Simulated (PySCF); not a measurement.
Compound: C5HN.
Geometry (GFN2-xTB, Å), atoms numbered from 1 in this order:
```xyz
7
C5HN angstrom
C     -2.526    0.391    0.141
C     -1.333    0.207    0.133
C      0.001    0.001    0.124
C      1.203   -0.184    0.117
C      2.542   -0.392    0.108
N      3.679   -0.571    0.102
H     -3.562    0.553    0.148
```

The calculation used CAM-B3LYP/def2-SVPD in PySCF (dipole) on a GFN2-xTB geometry, gas phase.

Masses are those of the commonest isotopes; rigid-rotor values at the optimised geometry. 

(1) What are the moment of inertia and the rotational constant?

(2) List the first levels of a rigid rotor in a Σ state.

(3) Where do the first rotational lines fall?

(4) Estimate the classical rotational partition function at 50 K, 100 K and 298.15 K.

Results:

(1) I = 375.024 u·Å², B = 505379 MHz·u·Å²/I = 1348 MHz (0.0450 cm⁻¹, or 0.065 K as hB/k).

(2) E(J) = BJ(J+1): J = 1: 0.090, J = 2: 0.270, J = 3: 0.539, J = 4: 0.899, J = 5: 1.349, J = 6: 1.888 cm⁻¹.

(3) The dipole is 4.67 D; J+1 ← J lies at 2B(J+1): 1 ← 0 at 2.70 GHz, 2 ← 1 at 5.39 GHz, 3 ← 2 at 8.09 GHz, 4 ← 3 at 10.78 GHz, 5 ← 4 at 13.48 GHz, 6 ← 5 at 16.17 GHz.

(4) Point group C∞v, symmetry number σ = 1; q = kT/(σhB), k/h = 20836.6 MHz/K: 773 at 50 K, 1550 at 100 K, 4610 at 298.15 K.

No GFN2-xTB frequencies stand behind this structure, so it isn't proved a minimum. These are rigid-rotor constants of the computed structure; measured ground-state constants (B0) also hold zero-point vibration.

Timing: the TDDFT CAM-B3LYP/def2-SVPD run behind this (7 atoms in its input) took 8.8 s of wall time on one thread (processor not recorded).
